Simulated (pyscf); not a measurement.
# Routes from F–SiH₂–SiH₃ (SMILES F[SiH2][SiH3])

Candidate steps break at most two bonds and form at most two. Each was searched with GFN2-xTB (tblite) first. Single points on ωB97X-D3(BJ)/def2-SVP structures (PySCF, gas phase). Correlated levels are frozen-core, on RHF or UHF. ΔMP2 is the change of the MP2 total energy from the triple- to the quadruple-zeta basis. Energies: CCSD(T)/def2-TZVPP + ΔMP2(QZVPP), kJ/mol, from the reactant's lowest minimum found, singlet surface; ΔG‡ with ideal gas, 1 atm, RRHO with modes under 100 cm⁻¹ raised to 100, one conformer, R ln 2 for chiral ones without a mode under 150 cm⁻¹.

| products | type | ΔE‡ | ΔE | ΔG‡ 298 K | ΔG‡ 900 K | ν‡ (cm⁻¹) |
|---|---|---|---|---|---|---|
| SiH₄ + F–SiH: [singlet] | 1,1-elimination | 205.2 | +190.3 | 200.7 | 208.5 | 475i |
| F–SiH₃ + SiH₂ [singlet] | 1,1-elimination | 228.4 | +225.3 | 226.4 | 234.8 | 257i |

Row 1: On the product side the descent ends in a complex, 27.1 kJ/mol under the separated species and 21.1 kJ/mol under the saddle at ωB97X-D3(BJ)/def2-TZVP. Row 2: On the product side the descent ends in an adduct with a F–Si contact, 37.7 kJ/mol under the separated species and 15.7 kJ/mol under the saddle at ωB97X-D3(BJ)/def2-TZVP. 

Candidates whose own search gave no direct saddle, with how that search ended (this doesn't prove that none exists):
- F–Si:–SiH₃ + H₂: saddle search did not converge
- F–SiH₂–SiH: + H₂: saddle search did not converge
- F–SiH=SiH₂ + H₂: search ended on a saddle that leads to F–SiH₂–SiH: + H₂ instead (not in the table)

Plain bond fissions and candidates not yet searched are not listed, and one of them may be faster. Each barrier is that of the saddle found; lower ones may exist. The CCSD(T) − MP2 part came from the unnamed code, without density fitting, on the same reference.
